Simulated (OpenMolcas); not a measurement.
# C2H4O2 (glycolaldehyde), step by step

We compute the energy (singlet C2H4O2, HF/ANO-R0), then the excited states (singlet C2H4O2, CASSCF(2,2)/ANO-R2), then the excited states (singlet C2H4O2, CASPT2(2,2)/ANO-R2), then the energy (singlet C2H4O2, CASPT2(2,2)/ANO-R2) of C2H4O2. 

Program for the calculation: OpenMolcas 26.06.

**1. Starting point**

C2H4O2: 8 atoms, total charge 0, spin state singlet. SMILES: `O=CCO`. Geometry: relaxed at PBE0-D4/def2-TZVP. This is one conformer, not always the lowest.

Bond lengths: O1–C2 1.203 Å, C2–C3 1.497 Å, C3–O4 1.387 Å, C2–H5 1.108 Å, C3–H6 1.102 Å, C3–H7 1.102 Å, O4–H8 0.969 Å. Angles: O1–C2–C3 121.7°, C2–C3–O4 112.2°, O1–C2–H5 121.6°, C3–C2–H5 116.7°, C2–C3–H6 107.5°, C2–C3–H7 107.6°, O4–C3–H6 111.6°, O4–C3–H7 111.6°, C3–O4–H8 105.9°, H6–C3–H7 106.0°.

**2. A single-point energy at HF/ANO-R0 (sfX2C) (run 1)**

step1.input

```
&gateway
coord
8
angstrom
O       -0.677400      -0.184900      -1.577900
C        0.186000       0.292000      -0.889600
C        0.244700       0.041200       0.584700
O       -0.787900      -0.777200       1.017500
H        0.977600       0.938900      -1.315800
H        1.230800      -0.397100       0.808100
H        0.225200       1.020400       1.089600
H       -1.306900      -0.990500       0.227600
basis = ANO-R0
group = NoSym
&seward
&scf
prorbitals = 1 1
```

Command:

```sh
$ export MOLCAS_MEM=1860
$ pymolcas step1.input > step1.log
```

The program printed:

```text
--- Start Module: gateway ---
[...]
--- Stop Module: gateway /rc=_RC_ALL_IS_WELL_ ---
--- Start Module: seward ---
[...]
      Basis functions           24
--- Stop Module: seward /rc=_RC_ALL_IS_WELL_ ---
[...]
--- Start Module: scf ---
[...]
       Convergence after  12 Iterations
[...]
::    Total SCF energy                               -227.2180477459
[...]
      Total spin, S                                     0.0000000000
[...]
      Total electronic charge=   32.000000
      Total            charge=   -0.000000
[...]
      Dipole Moment (debye):
      Origin of the operator (angstrom)=   -0.2855   -0.1802   -0.1967
                   X=  6.4179E-01               Y=  6.3573E-01               Z= -9.1398E-01           Total=  1.2851E+00
      Quadrupole Moment (debye*angstrom):
[...]
--- Stop Module: scf /rc=_RC_ALL_IS_WELL_ ---
[...]
```

Run time: 3.6 s. Hardware: 1 thread of Intel Xeon Platinum 8259CL at 2.50GHz (Skylake/Cascade Lake), shared host; peak memory 0.38 GiB.

**3. The excited states at CASSCF(2,2)/ANO-R2 (sfX2C, RICD fitting, 3 states averaged) (run 2)**

step2.inp

```
>>> EXPORT MOLCAS_PRINT=2

&GATEWAY
 Coord
 8
 angstrom
 O       -0.677400      -0.184900      -1.577900
 C        0.186000       0.292000      -0.889600
 C        0.244700       0.041200       0.584700
 O       -0.787900      -0.777200       1.017500
 H        0.977600       0.938900      -1.315800
 H        1.230800      -0.397100       0.808100
 H        0.225200       1.020400       1.089600
 H       -1.306900      -0.990500       0.227600
 Basis=ANO-R0
 Group=NoSym

&SEWARD

&RASSCF
 FileOrb=$CurrDir/step1.ScfOrb
 Spin=1
 Nactel=2 0 0
 Inactive=15
 Ras2=2
 CIRoot=3 3 1
 OrbListing=Nothing
>>> COPY $Project.RunFile RUNFIL1
>>> COPY $Project.RasOrb INPORB

&GATEWAY
 Coord
 8
 angstrom
 O       -0.677400      -0.184900      -1.577900
 C        0.186000       0.292000      -0.889600
 C        0.244700       0.041200       0.584700
 O       -0.787900      -0.777200       1.017500
 H        0.977600       0.938900      -1.315800
 H        1.230800      -0.397100       0.808100
 H        0.225200       1.020400       1.089600
 H       -1.306900      -0.990500       0.227600
 Basis=ANO-R2
 Group=NoSym
 RICD

&SEWARD
>>> COPY $Project.RunFile RUNFIL2

&EXPBAS

&RASSCF
 FileOrb=$Project.ExpOrb
 Spin=1
 Nactel=2 0 0
 Inactive=15
 Ras2=2
 CIRoot=3 3 1
 OrbListing=Nothing
 OrbAppear=Compact
```

Command:

```sh
$ export MOLCAS_MEM=1860
$ pymolcas step2.inp > step2.log
```

The program printed:

```text
--- Start Module: gateway ---
[...]
      Basis functions           24
[...]
      Number of active orbitals                  2
[...]
      Spin quantum number                      0.0
[...]
      Active orbitals                            2
[...]
      Number of CSFs                             3
[...]
      Number of root(s) required                 3
[...]
      Convergence after 28 iterations
[...]
      printout of CI-coefficients larger than  0.05 for root  1
      energy=    -227.207944
      conf/sym  11     Coeff  Weight
             1  20   0.93685 0.87768
             2  ud   0.34942 0.12209
[...]
      Natural orbitals and occupation numbers for root  1
      sym 1:   1.995575   0.004425
      Natural orbitals and occupation numbers for root  2
      sym 1:   1.000014   0.999986
      Natural orbitals and occupation numbers for root  3
      sym 1:   0.004425   1.995575
      ************************************************************************************************************************
      *                                                    Final results                                                     *
[...]
::    RASSCF root number  1 Total energy:   -227.20794392
::    RASSCF root number  2 Total energy:   -227.07576389
::    RASSCF root number  3 Total energy:   -226.81436419
[...]
      Basis functions          188
[...]
      Convergence after 15 iterations
[...]
      Natural orbitals and occupation numbers for root  1
      sym 1:   1.998582   0.001418
      Natural orbitals and occupation numbers for root  2
      sym 1:   1.000008   0.999992
      Natural orbitals and occupation numbers for root  3
      sym 1:   0.001418   1.998582
[...]
::    RASSCF root number  1 Total energy:   -227.98923400
::    RASSCF root number  2 Total energy:   -227.81811898
::    RASSCF root number  3 Total energy:   -227.53818917
[...]
```

It took 59 s on 1 thread of Intel Xeon Platinum 8259CL at 2.50GHz (Skylake/Cascade Lake), shared host; peak memory 0.38 GiB.

The roots found:

```
excited state  energy (eV)
            1        4.656
            2       12.274
```

**4. The excited states at CASPT2(2,2)/ANO-R2 (sfX2C, RICD fitting, ipea shift 0.25 Eh, pt2 variant MS, 3 states averaged) (run 3)**

step3.input

```
&GATEWAY
  Coord
  8
  angstrom
  O       -0.677400      -0.184900      -1.577900
  C        0.186000       0.292000      -0.889600
  C        0.244700       0.041200       0.584700
  O       -0.787900      -0.777200       1.017500
  H        0.977600       0.938900      -1.315800
  H        1.230800      -0.397100       0.808100
  H        0.225200       1.020400       1.089600
  H       -1.306900      -0.990500       0.227600
  Basis
  ANO-R2
  Group
  NoSym
  RICD

&SEWARD

&RASSCF
  FileOrb
  $CurrDir/step2.RasOrb
  Spin
  1
  Nactel
  2 0 0
  Inactive
  15
  Ras2
  2
  CIRoot
  3 3 1
  OrbListing
  Nothing
  OrbAppear
  Compact

&CASPT2
  Multistate
  all
  Imaginary
  0.2

&RASSI
  NrOfJobIphs
  1 all
  IphNames
  JOBMIX
  EJob
```

Command:

```sh
$ export MOLCAS_MEM=1860
$ pymolcas step3.input > step3.log
```

The program printed:

```text
--- Start Module: gateway ---
[...]
      Basis functions          188
[...]
      Number of active orbitals                  2
[...]
      Spin quantum number                      0.0
[...]
      Active orbitals                            2
[...]
      Number of CSFs                             3
[...]
      Number of root(s) required                 3
[...]
      Convergence after  4 iterations
[...]
      printout of CI-coefficients larger than  0.05 for root  1
      energy=    -227.989234
      conf/sym  11     Coeff  Weight
             1  20   0.86649 0.75080
             2  ud   0.48770 0.23785
             3  02   0.10653 0.01135
[...]
      Natural orbitals and occupation numbers for root  1
      sym 1:   1.998582   0.001418
      Natural orbitals and occupation numbers for root  2
      sym 1:   1.000008   0.999992
      Natural orbitals and occupation numbers for root  3
      sym 1:   0.001418   1.998582
      ************************************************************************************************************************
      *                                                    Final results                                                     *
[...]
::    RASSCF root number  1 Total energy:   -227.98923370
::    RASSCF root number  2 Total energy:   -227.81811962
[...]
      Dipole Moment (debye):
      Origin of the operator (angstrom)=   -0.2855   -0.1802   -0.1967
                   X=  5.6438E-02               Y=  2.8564E-01               Z= -1.2545E+00           Total=  1.2878E+00
      Quadrupole Moment (debye*angstrom):
[...]
--- Start Module: caspt2 ---
[...]
::    MS-CASPT2 Root  3     Total energy:   -228.38312337
[...]
::    RASSI State    1     Total energy:    -228.81763060105305
::    RASSI State    2     Total energy:    -228.66305679141794
::    RASSI State    3     Total energy:    -228.38312337338937
[...]
```

Wall time 74 s (1 thread of Intel Xeon Platinum 8259CL at 2.50GHz (Skylake/Cascade Lake), shared host); peak memory 0.64 GiB.

The roots found:

```csv
excited state,energy (eV),strength
1,4.206,0.0000
2,11.824,0.0001
```

**5. The distorted shape: the energy at CASPT2(2,2)/ANO-R2 (sfX2C, RICD fitting, ipea shift 0.25 Eh, pt2 variant SS) (run 4)**

step4.input

```
&GATEWAY
  Coord
  8
  angstrom
  O        0.871479       1.042683      -2.227091
  C        1.734879       1.519583      -1.538791
  C        1.793579       1.268783      -0.064491
  O       -0.787900      -0.777200       1.017500
  H        2.526479       2.166483      -1.964991
  H        2.779679       0.830483       0.158909
  H        1.774079       2.247983       0.440409
  H       -1.306900      -0.990500       0.227600
  Basis
  ANO-R2
  Group
  NoSym
  RICD

&SEWARD

&RASSCF
  FileOrb
  $CurrDir/step2.RasOrb
  Spin
  1
  Nactel
  2 0 0
  Inactive
  15
  Ras2
  2
  OrbListing
  Nothing
  OrbAppear
  Compact

&CASPT2
  Imaginary
  0.2

&RASSI
  NrOfJobIphs
  1 all
  IphNames
  JOBMIX
  EJob
```

Command:

```sh
$ export MOLCAS_MEM=1860
$ pymolcas step4.input > step4.log
```

The program printed:

```text
--- Start Module: gateway ---
[...]
      Basis functions          188
[...]
      Number of active orbitals                  2
[...]
      Spin quantum number                      0.0
[...]
      Active orbitals                            2
[...]
      Number of CSFs                             3
[...]
      Number of root(s) required                 1
[...]
      Convergence after 20 iterations
[...]
      printout of CI-coefficients larger than  0.05 for root  1
      energy=    -227.729579
      conf/sym  11     Coeff  Weight
             1  20   0.97911 0.95867
             3  02  -0.20331 0.04133
      Natural orbitals and occupation numbers for root  1
      sym 1:   1.917331   0.082669
      ************************************************************************************************************************
      *                                                    Final results                                                     *
[...]
::    RASSCF root number  1 Total energy:   -227.72957878
[...]
      Total electronic charge=   32.000000
      Total            charge=   -0.000000
[...]
      Dipole Moment (debye):
      Origin of the operator (angstrom)=    0.8247    0.6997   -0.6620
                   X=  5.7203E+00               Y=  4.4919E+00               Z= -2.1923E+00           Total=  7.5964E+00
      Quadrupole Moment (debye*angstrom):
[...]
      E2 (Variational):          -0.8687965647
      Total energy:            -228.5983753492
[...]
      Reference weight:           0.73814
[...]
::    CASPT2 Root  1     Total energy:   -228.59837535
[...]
::    RASSI State    1     Total energy:    -228.59837534921695
[...]
  SPIN-FREE ENERGIES:
  (Shifted by EMIN (a.u.) =       -228.5983753492)
 SF State       Relative EMIN(au)   Rel lowest level(eV)    D:o, cm**(-1)
     1             0.0000000000        0.0000000000              0.0000
[...]
```

Run time: 80 s. Hardware: 1 thread of Intel Xeon Platinum 8259CL at 2.50GHz (Skylake/Cascade Lake), shared host; peak memory 0.59 GiB.

**6. Overview of the runs**

```csv
run,level,integral approximation,task,partner,energy (Eh),dipole moment (D) of the reference,wall time
1,HF/ANO-R0 (sfX2C),none,energy,base,-227.218048,1.29,3.6 s
2,"CASSCF(2,2)/ANO-R2 (sfX2C, RICD fitting, 3 states averaged)",RICD,excited,base,-227.989234,3.24,59 s
3,"CASPT2(2,2)/ANO-R2 (sfX2C, RICD fitting, ipea shift 0.25 Eh, pt2 variant MS, 3 states averaged)",RICD,excited,base,-228.817631,3.24,74 s
4,"CASPT2(2,2)/ANO-R2 (sfX2C, RICD fitting, ipea shift 0.25 Eh, pt2 variant SS)",RICD,energy,C3–O4 3.47 Å,–,–,80 s
```

**7. Outcome**

| quantity | value |
| --- | --- |
| run 3, CASPT2(2,2)/ANO-R2: energy of the lowest of 3 roots | -228.81763 Eh |
| run 3, CASPT2(2,2)/ANO-R2: dipole moment (CASSCF density) | 3.24 D |
| run 3, CASPT2(2,2)/ANO-R2: lowest excitation energy within this active space | 4.21 eV |

What this shows: In run 1 the basis is minimal, so the values are rough. All runs together took 3.6 min, the longest 80 s. 1 of the 4 runs ended normally but are set aside, since settings or state are in doubt.
